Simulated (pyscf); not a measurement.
`[SnH2]` [singlet] + `[SH2]` → `[SH][SnH]` [singlet] + `[H][H]`, a four-centre exchange (singlet surface; H–Sn, H–S broken, S–Sn, H–H formed). Structures and frequencies: ωB97X-D3(BJ)/def2-SVP in PySCF. Energies in kcal/mol from the separated reactants.

Small-basis levels: PySCF, no dispersion term, spherical d functions. AM1 to PM7: differences of heats of formation from MOPAC, which are fitted to 298 K values and so differ in kind from electronic energies by zero-point and thermal terms. Cost: rough CPU time at the saddle relative to B3LYP/6-31G*+LANL2DZ, from one job on a shared machine.

```
level                    barrier  reaction energy        cost
-----------------------  -------  ---------------  ----------
MP2/6-31G*+LANL2DZ          11.5            -25.3         0.2
SVWN5/6-31G*+LANL2DZ       -12.7            -25.6           1
M06-2X/6-31G*+LANL2DZ        2.8            -25.2           2
B3LYP/6-311+G**+LANL2DZ      3.5            -20.6           1
PBE/def2-SVP                -9.3            -24.6           3
B3LYP/def2-SVP              -0.5            -22.0           2
PM3                        -12.3            -35.5           –
ωB97M-D3(BJ)/def2-TZVP       1.9            -22.0           –
```

Against the last row the barrier runs from -14.7 (SVWN5/6-31G*+LANL2DZ) to +9.5 kcal/mol (MP2/6-31G*+LANL2DZ). At SVWN5/6-31G*+LANL2DZ, PBE/def2-SVP, B3LYP/def2-SVP, PM3 this geometry lies under one side, so the entry may be no barrier of that level: it is a single point on another level's saddle. ωB97M-D3(BJ)/def2-TZVP has limits of its own. On the reactant side the descent ends in an adduct with a S–Sn contact, 16.5 kcal/mol under the separated species and 14.0 kcal/mol under the saddle at ωB97X-D3(BJ)/def2-TZVP. What is counted as formed (S–Sn) is already present as a longer contact in the reactant adduct; forming that adduct is a step of its own. At ωB97X-D3(BJ)/def2-TZVP the barrier from the zero used here is -2.5 kcal/mol. One saddle was located; it need not be the lowest between these sides. In the def2 sets elements past Kr carry core potentials, without spin-orbit coupling.
